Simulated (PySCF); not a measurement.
Species: C5H10S.
Bonds: C1–C2, C2–S3, S3–C4, C4–C5, C5–C6, C4–C6. Hydrogens: H7, H8, H9 on C1; H10, H11 on C2; H12 on C4; H13, H14 on C5; H15, H16 on C6.

The closed-shell SCF was solved with PySCF and density fitting under several settings on one GFN2-xTB geometry (grid level 2 and gas phase unless stated).

| settings | basis functions | SCF cycles | E (Eh) | HOMO (eV) | LUMO (eV) | dipole (D) |
| --- | --- | --- | --- | --- | --- | --- |
| PBE0/pcSseg-1 | 159 | 12 | -594.2865 | -6.28 | 1.06 | 1.70 |
| PBE0/def2-SVPD | 207 | 12 | -594.0829 | -6.26 | 0.59 | 1.76 |
| BHandHLYP/def2-SVP, IEF-PCM acetone, start guess huckel | 138 | 10 | -594.3113 | -7.36 | 2.49 | 2.10 |
| BHandHLYP/3-21G | 78 | 11 | -591.5196 | -7.25 | 2.97 | 1.89 |
| wB97X-D/IGLO-II, IEF-PCM benzene, level shift 0.3 Eh | 205 | 13 | -594.6703 | -8.05 | 2.92 | 1.84 |

Task: Estimate the rows for these settings: (1) PBE0/6-311G**; (2) BHandHLYP/6-311G**, grid level 3.

Result: 
```tsv
settings	basis functions	SCF cycles	E (Eh)	HOMO (eV)	LUMO (eV)	dipole (D)
PBE0/6-311G**	176	12	-594.3876	-6.25	0.95	1.78
BHandHLYP/6-311G**, grid level 3	176	12	-594.6329	-7.34	1.82	1.79
```

Task: Over all rows, what range does the HOMO–LUMO gap span?

Result: From 6.85 eV (PBE0/def2-SVPD) to 10.97 eV (wB97X-D/IGLO-II, IEF-PCM benzene, level shift 0.3 Eh). The functional of the narrowest has 25 % exact exchange, that of the widest range-separated exact exchange.

Task: And the dipole moment?

Result: From 1.70 D (PBE0/pcSseg-1) to 2.10 D (BHandHLYP/def2-SVP, IEF-PCM acetone, start guess huckel); the largest is 1.24 times the smallest, and the median is 1.79 D.

Task: Compare two rows with the functional PBE0: PBE0/6-311G** and PBE0/pcSseg-1. Which energy is lower, and by how much?

Result: PBE0/6-311G** (176 functions) lies 0.1011 Eh or 63 kcal/mol below PBE0/pcSseg-1 (159 functions).

wB97X-D ran without the empirical dispersion term, which would shift the total energy alone. Cycle counts include a coarse-grid stage where the run had one. All basis functions are spherical, in the Pople sets too. One conformer (not necessarily the lowest) at the GFN2-xTB geometry, without vibrations or thermal averaging.

Conformer computed: `[CH3:1][CH2:2][S:3][CH:4]1[CH2:5][CH2:6]1`: C1–C2–S3–C4 82°, C2–S3–C4–C5 81°.

Wall times with 16 atoms in the input: BHandHLYP/3-21G NMR shielding, 13 s; PBE0/pcSseg-1 NMR shielding, 15 s; BHandHLYP/def2-SVP indirect spin-spin coupling, 18 s; TDDFT PBE0/def2-SVPD, 23 s; wB97X-D/IGLO-II NMR shielding, 28 s; PBE0/6-311G** NMR shielding, 33 s; BHandHLYP/6-311G** indirect spin-spin coupling, 60 s. They ran on one thread of Arm Neoverse V2 or Intel Xeon at 2.7 GHz. This isn't a like-for-like benchmark. The hosts were shared, so the times are rough.
